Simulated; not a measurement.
**Pa, body-centred tetragonal: geometry optimisation**

The calculation used DFT, r2SCAN, plane waves (500 eV) with PAW, scalar-relativistic. (PAW data from PBE, frozen cores regenerated.)

k-point mesh 13×13×11, Fermi-Dirac smearing 0.1 eV, no spin polarisation. The volume is held at 100.0 % of the element's usual volume; shape and atoms relax.

Starting structure:

```cif
data_structure
_symmetry_space_group_name_H-M 'P 1'
_symmetry_Int_Tables_number 1
_cell_length_a 3.2130
_cell_length_b 3.2130
_cell_length_c 3.2130
_cell_angle_alpha 104.708
_cell_angle_beta 104.708
_cell_angle_gamma 119.487
_cell_volume 24.94
loop_
_atom_site_label
_atom_site_type_symbol
_atom_site_fract_x
_atom_site_fract_y
_atom_site_fract_z
_atom_site_occupancy
Pa1 Pa 0.00000 0.00000 0.00000 1
```

What cell and pressure does it end with?

C2/m (spin ignored) with a = 3.949 Å, c = 3.199 Å (c/a = 0.810), at -1.7 GPa.

How much energy does the relaxation gain?

3.5 meV per atom.

Path of the relaxation (the plane waves are chosen anew near the end, which can shift the energy a little):

```csv
step,E − E(final) (meV/atom),V (Å³/atom),P (GPa),max force (eV/Å)
0,3.46,24.940,-1.74,0.000
1,3.05,24.940,-1.63,0.000
2,0.01,24.940,-1.70,0.000
3,0.00,24.940,-1.70,0.000
4,0.00,24.940,-1.70,0.000
```

The k-point mesh keeps fewer symmetry operations than the starting structure has, so the cell can leave it.

Timing: the r2SCAN relaxation behind this needed 43 s (wall time) on 4 threads (processor not recorded). The program was a development build.
